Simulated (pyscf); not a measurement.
Structures and frequencies: ωB97X-D3(BJ)/def2-SVP in PySCF.

Estimate by transition-state theory the rate constant of H₂Al–PH₂ + H• -> [HAl–PH₂]• + H₂ (doublet surface; Al–H broken, H–H formed) at 298 K, with ωB97M-D3(BJ)/def2-TZVP energies (ideal gas, 1 atm, RRHO with modes under 100 cm⁻¹ raised to 100, one conformer, R ln 2 for chiral ones without a mode under 150 cm⁻¹; no tunnelling).

The electronic barrier is 2.9 kcal/mol and the thermal terms add +4.9, so ΔG‡ = 7.8 kcal/mol. With k_BT/h = 6.21e+12 s⁻¹ and RT = 0.592 kcal/mol, and a volume of 4.06e-20 cm³ per molecule at 1 atm, k = 5.1e-13 cm³ molecule⁻¹ s⁻¹. Wigner's tunnelling factor for 675i cm⁻¹ would be 1.44. A shift of 1 kcal/mol in the barrier changes k by a factor 5.4. The two equivalent Al–H bonds give mirror-image saddles, and this k counts only one of them (the saddle has a mode under 150 cm⁻¹, so no R ln 2 was added); the rate for both bonds is twice as large. One saddle was located; it need not be the lowest between these sides. The angle at the transferred H is 178°.
